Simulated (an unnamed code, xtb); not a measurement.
# Relative energy of two isomers of C2HO2−

Structure X is `[CH]C(=O)[O-]`, a singlet and structure Y is `O=C=C[O-]`, a singlet. Both are isolated ions in the gas phase, relaxed with BLYP-D3(BJ)/def2-SVPD; the shapes shown needn't be the lowest conformers.

X (Å):

```xyz
5

C    -0.8363   -0.0669   -0.0005
C     0.2951   -0.6897    0.6411
O     1.5128   -0.5469    0.8486
O    -0.5614   -1.5979    1.0851
H    -0.9366   -0.5397   -1.0113
```

Y (Å):

```xyz
5

C    -0.7143    0.0854   -0.1737
C     0.4553    0.0727    0.6313
O    -1.8625    0.5233   -0.2354
O     0.8299   -0.8288    1.4708
H     1.2277    0.7707    0.1595
```

Problem. Estimate E(Y) − E(X) at the level CCSD(T)/def2-SVPD + ΔMP2/def2-TZVPPD.

Solution. Calculated at CCSD(T)/def2-SVPD + ΔMP2/def2-TZVPPD: E(Y) − E(X) = −37.0 kJ/mol, so structure Y lies lower.

How the difference moves with the method:

| level | geometry | E(Y) − E(X) (kJ/mol) | departure from the last row (kJ/mol) | job, with rough time for the two |
| --- | --- | --- | --- | --- |
| BLYP-D3(BJ)/def2-SVPD | BLYP-D3(BJ)/def2-SVPD | −58.3 | −21.3 | optimisation, 1.8 min |
| HF/def2-SVPD | BLYP-D3(BJ)/def2-SVPD | −33.4 | +3.6 | part of the CCSD(T) run |
| MP2/def2-SVPD | BLYP-D3(BJ)/def2-SVPD | −49.8 | −12.9 | part of the CCSD(T) run |
| CCSD(T)/def2-SVPD | BLYP-D3(BJ)/def2-SVPD | −45.6 | −8.6 | single point |
| CCSD(T)/def2-SVPD + ΔMP2/def2-TZVPPD | BLYP-D3(BJ)/def2-SVPD | −37.0 |  | single point, 89 s |

As drawn, Y has 1 C=C in place of 1 C–C.

The levels shown agree on the order. The largest departure from CCSD(T)/def2-SVPD + ΔMP2/def2-TZVPPD is that of BLYP-D3(BJ)/def2-SVPD, 21.3 kJ/mol. Levels run at GFN2-xTB geometries aren't shown. The last row adds to CCSD(T) the change of the MP2 difference between the two basis sets, here +8.6 kJ/mol.

With harmonic frequencies from BLYP-D3(BJ)/def2-SVPD (ideal gas, rigid rotor, one conformer each, 298.15 K, 1 atm): on the last row, ΔE + ΔZPE = −38.5, ΔH = −37.5, ΔG = −39.5 kJ/mol.

The T1 diagnostic of structures X and Y is large, so the coupled-cluster value is less sure. The correlated steps freeze 4 core orbitals. Programs: unnamed code; the last row on 1 thread of AMD EPYC (Zen 3) on a shared host.

Run times (inputs of 5 atoms): on one thread of AMD EPYC (Zen 3). The machines were shared, so the times are rough. The unnamed code was a development build.
